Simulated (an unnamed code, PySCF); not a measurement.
Cohesive energy (eV/atom) of solids drawn from the class of tetrahedrally bonded semiconductors and semimetals, at two levels: PBE (unnamed code, PySCF; the runs differ in potentials, basis or settings), and CCSD(T) (GTH pseudopotentials, Gaussian basis; PySCF).

```csv
solid,PBE,CCSD(T),shift (eV/atom)
zinc-blende GaAs,3.15,3.40,+0.25
zinc-blende BAs,4.64,4.50,-0.14
3C-SiC,6.41,6.62,+0.21
zinc-blende AlP,4.07,4.45,+0.38
zinc-blende BP,5.29,5.38,+0.09
zinc-blende AlN (metastable phase),5.73,5.92,+0.19
cubic BN,6.95,6.88,-0.07
zinc-blende AlAs,3.60,3.97,+0.37
```

The shifts run from -0.14 eV/atom to +0.38 eV/atom, with a median of +0.20 eV/atom.

Of 8 rows, CCSD(T) is the larger in 6 and the smaller in 2.

Free atoms are spin-polarised, in the lowest state found; at levels without +SOC their spin–orbit coupling is left out. The solid named is at each level's own relaxed cell; a reference phase can be a single point on another level's cell. The unnamed code's density-functional and Hartree–Fock values are scalar-relativistic unless marked +SOC, with PAW data made under PBE.
